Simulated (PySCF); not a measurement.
Gas-phase reaction: 4 NH3 + 3 C4H8 (1-butene) = 4 (CH3)3N

Energies from PySCF, thermal terms from the rigid-rotor harmonic-oscillator model, ideal gas at 1 bar. † marks an energy on the PBE0/def2-TZVP geometry and frequencies. All species are closed-shell singlets.

BLYP/def2-TZVP† gives ΔH°(298 K) = 115 kJ.

Q: What do r2SCAN/def2-TZVP†, PBE/def2-TZVP†, HF/def2-TZVP† give?

A: r2SCAN/def2-TZVP†: 33 kJ; PBE/def2-TZVP†: 40 kJ; HF/def2-TZVP†: 89 kJ. For scale, ΔH°(298 K) is 115 kJ at this level, 38 kJ at ωB97M-V/def2-TZVP†, and runs from -448 to 115 kJ over the 19 levels computed.
